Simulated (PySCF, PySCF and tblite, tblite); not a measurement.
# C₃H₉O₂+: a path driven as rotation about a bond, and NMR exchange, part 2 of 3

PySCF and tblite. Atoms count from 0. Earlier steps stand in the parts before.

### 9 Barriers, rates and exchange

The job: settings as JSON, then the geometry in Å.

```
{"job": {"smiles": "OCCC[OH2+]", "charge": 1, "mult": 1, "motion": "rotation", "what": "single bond", "atoms": [2, 3], "drives": [{"terms": [["t", [1, 2, 3, 4], 0.1111111111111111], ["t", [1, 2, 3, 10], 0.1111111111111111], ["t", [1, 2, 3, 11], 0.1111111111111111], ["t", [8, 2, 3, 4], 0.1111111111111111], ["t", [8, 2, 3, 10], 0.1111111111111111], ["t", [8, 2, 3, 11], 0.1111111111111111], ["t", [9, 2, 3, 4], 0.1111111111111111], ["t", [9, 2, 3, 10], 0.1111111111111111], ["t", [9, 2, 3, 11], 0.1111111111111111]], "by": -120, "n": 8}], "study": "path", "level": {"kind": "nmr", "xc": "PBE0", "basis": "pcSseg-1", "solvent": "acetonitrile"}, "fields": [80, 360, 400], "first": 3, "seed": 307, "kind": "path"}, "charge": 1, "multiplicity": 1}
O     -0.821390     1.421873     0.015515
C     -1.286584     0.068770    -0.174978
C     -0.108114    -0.744051    -0.707445
C      1.039831    -0.722978     0.292083
O      1.441042     0.655718     0.563892
H     -1.470156     1.941613     0.507614
H     -2.111700     0.069727    -0.890604
H     -1.638094    -0.341962     0.776252
H      0.213102    -0.330682    -1.665389
H     -0.425062    -1.771537    -0.875425
H      1.903958    -1.284581    -0.061731
H      0.729431    -1.127579     1.258308
H      2.064985     0.971467    -0.114870
H      0.468074     1.193729     0.437441
```

Output:

```text
stationary points (kcal/mol above the start)
  n  kind          group   xTB      DFT    lowest mode
  0  minimum      C1       0.00     0.00     143.4
  1  saddle       C1      16.68    13.10     -73.1
  2  minimum      C1      16.54    11.94      59.9

GFN2-xTB energies: T/K, barrier G, reaction G (kcal/mol), k forward, k back (1/s)
 150.00    17.45    17.07   1.18e-13    8.8e+11
 200.00    17.40    16.90   4.04e-07    1.2e+12
 250.00    17.35    16.72    0.00357   1.47e+12
 298.15    17.29    16.53       1.31    1.7e+12
 350.00    17.24    16.31        126   1.92e+12
 400.00    17.19    16.10   3.38e+03   2.12e+12
 500.00    17.11    15.68   3.45e+05   2.46e+12

PBE0/pcSseg-1 + D3(BJ), IEF-PCM acetonitrile energies: T/K, barrier G, reaction G (kcal/mol), k forward, k back (1/s)
 150.00    13.87    12.47   1.95e-08    2.9e+10
 200.00    13.82    12.31     0.0033   9.27e+10
 250.00    13.77    12.12       4.82    1.9e+11
 298.15    13.71    11.93        552   3.06e+11
 350.00    13.66    11.71   2.16e+04   4.46e+11
 400.00    13.61    11.50   3.05e+05   5.89e+11
 500.00    13.53    11.08   1.27e+07   8.83e+11
```

Barriers by level (kcal/mol; entropies in cal/(mol K)). Zero-point and thermal terms come from xTB in every row. ΔG‡ leaves symmetry out; the rate counts one path; effective ΔG‡, where given, is the barrier that would give that rate by Eyring's equation alone:

```csv
level,ΔE‡,with zero-point,ΔH‡,ΔS‡,ΔG‡ (298 K),ΔE of reaction,k at 298 K (1/s),effective ΔG‡
GFN2-xTB,16.68,17.52,17.61,1.1,17.29,16.54,1.3,17.29
"PBE0/pcSseg-1 + D3(BJ), IEF-PCM acetonitrile",13.10,13.94,14.03,1.1,13.71,11.94,5.5e+02,13.71
```

Sites that the driver pairs across this motion, and where their lines would merge (no couplings; faster rotations, inversion at nitrogen or exchange between molecules can average them sooner):

```csv
nucleus,sites: shielding (ppm),proton frequency (MHz),spread (Hz),coalescence (K),lines at 298 K
¹H,H13: 13.88; H13 (end): 24.85,400,4387,not given,–
¹³C,C1: 114.0; C1 (end): 126.2,400,1230,not given,–
¹⁷O,O0: 296.6; O0 (end): 316.2,400,1067,not given,–
¹H,H5: 27.84; H5 (end): 29.95,400,841,not given,–
¹H,H12: 26.25; H12 (end): 24.67,400,633,not given,–
¹³C,C2: 156.4; C2 (end): 151.2,400,526,not given,–
¹H,H7: 26.86; H7 (end): 27.68,400,329,not given,–
¹³C,C3: 109.0; C3 (end): 105.7,400,328,not given,–
```

A dash: the driver gave no coalescence for this row (it judged the minor form too scarce).

Rows that set an atom against itself at the end compare its shielding in the two forms.

Lines of quadrupolar nuclei are broad, so their coalescence could hardly be seen.

### 10 Shieldings, start: PBE0/cc-pVDZ

The job: settings as JSON, then the geometry in Å.

```
{"job": {"kind": "nmr", "xc": "PBE0", "basis": "cc-pVDZ", "pop": false}, "charge": 1, "multiplicity": 1}
O     -0.821390     1.421873     0.015515
C     -1.286584     0.068770    -0.174978
C     -0.108114    -0.744051    -0.707445
C      1.039831    -0.722978     0.292083
O      1.441042     0.655718     0.563892
H     -1.470156     1.941613     0.507614
H     -2.111700     0.069727    -0.890604
H     -1.638094    -0.341962     0.776252
H      0.213102    -0.330682    -1.665389
H     -0.425062    -1.771537    -0.875425
H      1.903958    -1.284581    -0.061731
H      0.729431    -1.127579     1.258308
H      2.064985     0.971467    -0.114870
H      0.468074     1.193729     0.437441
```

Output:

```text
coarse grid: 11016 points
cycle   1  E = -269.5595554719  dE =  8.332e-01  |g| = 5.443e-01  |ddm| = 6.403e+00
cycle   2  E = -269.5436046871  dE =  1.595e-02  |g| = 6.285e-01  |ddm| = 1.527e+00
cycle   3  E = -269.6133537029  dE = -6.975e-02  |g| = 7.773e-02  |ddm| = 7.969e-01
cycle   4  E = -269.6144966315  dE = -1.143e-03  |g| = 2.182e-02  |ddm| = 1.176e-01
cycle   5  E = -269.6145869219  dE = -9.029e-05  |g| = 7.729e-03  |ddm| = 3.831e-02
cycle   6  E = -269.6145977398  dE = -1.082e-05  |g| = 1.869e-03  |ddm| = 1.066e-02
cycle   7  E = -269.6145984109  dE = -6.711e-07  |g| = 5.091e-04  |ddm| = 3.067e-03
final grid: 104392 points
cycle   8  E = -269.6183245886  dE = -3.852e-05  |g| = 1.057e-02  |ddm| = 5.724e-02
cycle   9  E = -269.6183090728  dE =  1.552e-05  |g| = 1.391e-02  |ddm| = 3.388e-02
cycle  10  E = -269.6183485176  dE = -3.944e-05  |g| = 8.486e-04  |ddm| = 1.851e-02
cycle  11  E = -269.6183486649  dE = -1.474e-07  |g| = 1.992e-04  |ddm| = 1.533e-03
cycle  12  E = -269.6183486725  dE = -7.604e-09  |g| = 5.237e-05  |ddm| = 2.949e-04
cycle  13  E = -269.6183486729  dE = -3.869e-10  |g| = 2.779e-05  |ddm| = 9.076e-05
converged SCF energy = -269.6183486729

GIAO shielding tensors (ppm)
atom      isotropic    diamagn.    paramagn.     s11        s22        s33       span
  0 O      303.095     386.467     -83.371    270.450    278.011    360.824     90.374
  1 C      129.552     246.446    -116.894     99.620    119.888    169.147     69.527
  2 C      169.954     248.321     -78.367    159.013    172.478    178.370     19.356
  3 C      124.347     247.095    -122.748     84.594    117.203    171.245     86.652
  4 O      286.950     384.659     -97.709    270.507    274.920    315.423     44.915
  5 H       28.897      29.817      -0.920     19.682     23.974     43.036     23.354
  6 H       26.812      28.180      -1.368     22.267     26.018     32.152      9.886
  7 H       27.038      30.613      -3.575     23.189     26.201     31.726      8.537
  8 H       29.186      30.603      -1.417     25.733     27.558     34.266      8.533
  9 H       29.634      28.981       0.653     25.686     26.616     36.599     10.914
 10 H       26.703      28.376      -1.673     22.346     26.108     31.656      9.310
 11 H       26.668      29.568      -2.900     22.537     26.182     31.284      8.747
 12 H       27.732      29.335      -1.602     20.441     23.049     39.708     19.267
 13 H       14.753      23.110      -8.357     -2.933      7.014     40.179     43.112
```

Run time: 6.1 s. Hardware: 1 thread of INTEL XEON PLATINUM 8581C at 2.30GHz, shared host; peak memory 0.55 GiB.

This run: HOMO -13.87 eV, LUMO -4.07 eV.

### 11 Single-point energy, saddle of leg 1: PBE0/cc-pVDZ

The job: settings as JSON, then the geometry in Å.

```
{"job": {"kind": "sp", "xc": "PBE0", "basis": "cc-pVDZ", "pop": false}, "charge": 1, "multiplicity": 1}
O     -1.465115     1.055774     0.627792
C     -1.497027    -0.145141    -0.111860
C     -0.080632    -0.347697    -0.662880
C      0.904117    -0.362235     0.497312
O      2.170366     0.327639     0.177362
H     -2.355138     1.288823     0.910124
H     -2.204457    -0.083739    -0.945054
H     -1.778105    -0.991389     0.527518
H      0.128060     0.505279    -1.313739
H     -0.038965    -1.260449    -1.253947
H      1.178560    -1.368976     0.811208
H      0.481060     0.187638     1.341127
H      2.586461    -0.080607    -0.612639
H      1.970816     1.275079     0.007677
```

Output:

```text
coarse grid: 11016 points
cycle   1  E = -269.4987232870  dE =  8.595e-01  |g| = 6.446e-01  |ddm| = 6.443e+00
cycle   2  E = -269.4547785404  dE =  4.394e-02  |g| = 8.237e-01  |ddm| = 2.026e+00
cycle   3  E = -269.5803592194  dE = -1.256e-01  |g| = 8.004e-02  |ddm| = 1.110e+00
cycle   4  E = -269.5815123404  dE = -1.153e-03  |g| = 2.723e-02  |ddm| = 1.337e-01
cycle   5  E = -269.5816786027  dE = -1.663e-04  |g| = 6.566e-03  |ddm| = 5.114e-02
cycle   6  E = -269.5816883193  dE = -9.717e-06  |g| = 8.089e-04  |ddm| = 1.097e-02
final grid: 104392 points
cycle   7  E = -269.5849166858  dE = -3.190e-05  |g| = 9.046e-03  |ddm| = 5.015e-02
cycle   8  E = -269.5849059504  dE =  1.074e-05  |g| = 1.168e-02  |ddm| = 3.097e-02
cycle   9  E = -269.5849354584  dE = -2.951e-05  |g| = 9.609e-04  |ddm| = 1.665e-02
cycle  10  E = -269.5849356415  dE = -1.830e-07  |g| = 1.675e-04  |ddm| = 1.607e-03
cycle  11  E = -269.5849356469  dE = -5.480e-09  |g| = 3.110e-05  |ddm| = 2.528e-04
cycle  12  E = -269.5849356471  dE = -1.780e-10  |g| = 1.499e-05  |ddm| = 5.933e-05
converged SCF energy = -269.5849356471
```

Wall time 3.1 s (1 thread of INTEL XEON PLATINUM 8581C at 2.30GHz, shared host); peak memory 0.55 GiB.

This run: HOMO -11.84 eV, LUMO -5.27 eV.

### 12 Shieldings, end: PBE0/cc-pVDZ

The job: settings as JSON, then the geometry in Å.

```
{"job": {"kind": "nmr", "xc": "PBE0", "basis": "cc-pVDZ", "pop": false}, "charge": 1, "multiplicity": 1}
O     -1.598856     0.950603     0.660178
C     -1.503646    -0.183985    -0.168726
C     -0.069932    -0.207970    -0.715042
C      0.885657    -0.234096     0.462683
O      2.254922     0.189813     0.099109
H     -2.513698     1.086427     0.926856
H     -2.206066    -0.128678    -1.007089
H     -1.704930    -1.101768     0.399095
H      0.069994     0.712769    -1.286321
H      0.058299    -1.067083    -1.372322
H      0.982837    -1.228889     0.898213
H      0.540662     0.468405     1.224733
H      2.605059    -0.387526    -0.613706
H      2.228404     1.123997    -0.203622
```

Output:

```text
coarse grid: 11016 points
cycle   1  E = -269.4983893685  dE =  8.620e-01  |g| = 6.487e-01  |ddm| = 6.447e+00
cycle   2  E = -269.4529809787  dE =  4.541e-02  |g| = 8.310e-01  |ddm| = 2.054e+00
cycle   3  E = -269.5814669128  dE = -1.285e-01  |g| = 7.964e-02  |ddm| = 1.131e+00
cycle   4  E = -269.5825802655  dE = -1.113e-03  |g| = 2.799e-02  |ddm| = 1.328e-01
cycle   5  E = -269.5827543922  dE = -1.741e-04  |g| = 6.530e-03  |ddm| = 5.187e-02
cycle   6  E = -269.5827639523  dE = -9.560e-06  |g| = 7.465e-04  |ddm| = 1.085e-02
final grid: 104392 points
cycle   7  E = -269.5859792030  dE = -3.121e-05  |g| = 8.841e-03  |ddm| = 5.143e-02
cycle   8  E = -269.5859688695  dE =  1.033e-05  |g| = 1.144e-02  |ddm| = 3.019e-02
cycle   9  E = -269.5859970993  dE = -2.823e-05  |g| = 9.354e-04  |ddm| = 1.627e-02
cycle  10  E = -269.5859972725  dE = -1.733e-07  |g| = 1.657e-04  |ddm| = 1.579e-03
cycle  11  E = -269.5859972779  dE = -5.395e-09  |g| = 3.068e-05  |ddm| = 2.570e-04
cycle  12  E = -269.5859972781  dE = -1.783e-10  |g| = 1.402e-05  |ddm| = 5.598e-05
converged SCF energy = -269.5859972781

GIAO shielding tensors (ppm)
atom      isotropic    diamagn.    paramagn.     s11        s22        s33       span
  0 O      319.160     384.074     -64.914    278.141    300.840    378.498    100.357
  1 C      142.006     243.816    -101.810    118.881    125.070    182.067     63.186
  2 C      162.730     249.708     -86.978    144.986    162.463    180.743     35.757
  3 C      118.344     253.331    -134.987     63.314    102.163    189.556    126.241
  4 O      285.763     378.972     -93.209    261.094    295.463    300.733     39.639
  5 H       30.634      29.892       0.742     21.093     26.144     44.665     23.572
  6 H       27.269      28.445      -1.176     22.560     26.508     32.739     10.179
  7 H       27.687      29.995      -2.308     23.173     26.951     32.937      9.764
  8 H       29.590      32.166      -2.576     25.910     28.844     34.017      8.107
  9 H       29.390      31.039      -1.649     25.630     27.863     34.678      9.048
 10 H       26.464      30.488      -4.024     22.402     27.235     29.754      7.352
 11 H       25.668      30.912      -5.245     19.808     27.018     30.177     10.369
 12 H       26.215      26.683      -0.468     18.434     22.355     37.856     19.422
 13 H       26.333      27.495      -1.162     18.415     22.668     37.917     19.502
```

Wall time 5.9 s (1 thread of INTEL XEON PLATINUM 8581C at 2.30GHz, shared host); peak memory 0.55 GiB.

In short: HOMO -11.76 eV, LUMO -5.33 eV.

### 13 Second level: PBE0/cc-pVDZ + D3(BJ)

The job: settings as JSON, then the geometry in Å.

```
{"job": {"smiles": "OCCC[OH2+]", "charge": 1, "mult": 1, "motion": "rotation", "what": "single bond", "atoms": [2, 3], "drives": [{"terms": [["t", [1, 2, 3, 4], 0.1111111111111111], ["t", [1, 2, 3, 10], 0.1111111111111111], ["t", [1, 2, 3, 11], 0.1111111111111111], ["t", [8, 2, 3, 4], 0.1111111111111111], ["t", [8, 2, 3, 10], 0.1111111111111111], ["t", [8, 2, 3, 11], 0.1111111111111111], ["t", [9, 2, 3, 4], 0.1111111111111111], ["t", [9, 2, 3, 10], 0.1111111111111111], ["t", [9, 2, 3, 11], 0.1111111111111111]], "by": -120, "n": 8}], "study": "path", "level": {"kind": "nmr", "xc": "PBE0", "basis": "cc-pVDZ", "wide": true}, "fields": [80, 360, 400], "first": 3, "seed": 307, "kind": "pathvar"}, "charge": 1, "multiplicity": 1}
O     -0.821390     1.421873     0.015515
C     -1.286584     0.068770    -0.174978
C     -0.108114    -0.744051    -0.707445
C      1.039831    -0.722978     0.292083
O      1.441042     0.655718     0.563892
H     -1.470156     1.941613     0.507614
H     -2.111700     0.069727    -0.890604
H     -1.638094    -0.341962     0.776252
H      0.213102    -0.330682    -1.665389
H     -0.425062    -1.771537    -0.875425
H      1.903958    -1.284581    -0.061731
H      0.729431    -1.127579     1.258308
H      2.064985     0.971467    -0.114870
H      0.468074     1.193729     0.437441
```

Output:

```text
stationary points (kcal/mol above the start)
  n  kind          group   xTB      DFT    lowest mode
  0  minimum      C1       0.00     0.00     143.4
  1  saddle       C1      16.68    21.25     -73.1
  2  minimum      C1      16.54    20.61      59.9

GFN2-xTB energies: T/K, barrier G, reaction G (kcal/mol), k forward, k back (1/s)
 150.00    17.45    17.07   1.18e-13    8.8e+11
 200.00    17.40    16.90   4.04e-07    1.2e+12
 250.00    17.35    16.72    0.00357   1.47e+12
 298.15    17.29    16.53       1.31    1.7e+12
 350.00    17.24    16.31        126   1.92e+12
 400.00    17.19    16.10   3.38e+03   2.12e+12
 500.00    17.11    15.68   3.45e+05   2.46e+12

PBE0/pcSseg-1 + D3(BJ), IEF-PCM acetonitrile energies: T/K, barrier G, reaction G (kcal/mol), k forward, k back (1/s)
 150.00    13.87    12.47   1.95e-08    2.9e+10
 200.00    13.82    12.31     0.0033   9.27e+10
 250.00    13.77    12.12       4.82    1.9e+11
 298.15    13.71    11.93        552   3.06e+11
 350.00    13.66    11.71   2.16e+04   4.46e+11
 400.00    13.61    11.50   3.05e+05   5.89e+11
 500.00    13.53    11.08   1.27e+07   8.83e+11

PBE0/cc-pVDZ + D3(BJ) energies: T/K, barrier G, reaction G (kcal/mol), k forward, k back (1/s)
 150.00    22.02    21.14   2.56e-20   1.64e+11
 200.00    21.97    20.98   4.05e-12    3.4e+11
 250.00    21.92    20.79   3.58e-07   5.37e+11
 298.15    21.87    20.60   0.000581   7.31e+11
 350.00    21.81    20.38      0.175   9.36e+11
 400.00    21.76    20.17       10.7   1.13e+12
 500.00    21.69    19.75   3.45e+03   1.49e+12
```

Barriers by level (kcal/mol; entropies in cal/(mol K)). Zero-point and thermal terms come from xTB in every row. ΔG‡ leaves symmetry out; the rate counts one path; effective ΔG‡, where given, is the barrier that would give that rate by Eyring's equation alone:

```csv
level,ΔE‡,with zero-point,ΔH‡,ΔS‡,ΔG‡ (298 K),ΔE of reaction,k at 298 K (1/s),effective ΔG‡
GFN2-xTB,16.68,17.52,17.61,1.1,17.29,16.54,1.3,17.29
"PBE0/pcSseg-1 + D3(BJ), IEF-PCM acetonitrile",13.10,13.94,14.03,1.1,13.71,11.94,5.5e+02,13.71
PBE0/cc-pVDZ + D3(BJ),21.26,22.10,22.18,1.1,21.87,20.61,0.00058,21.87
```

(Continued in part 3 of 3.)

Hardware for the timed runs behind this: one thread of Intel Xeon Platinum 8581C. The machines were shared with other jobs.
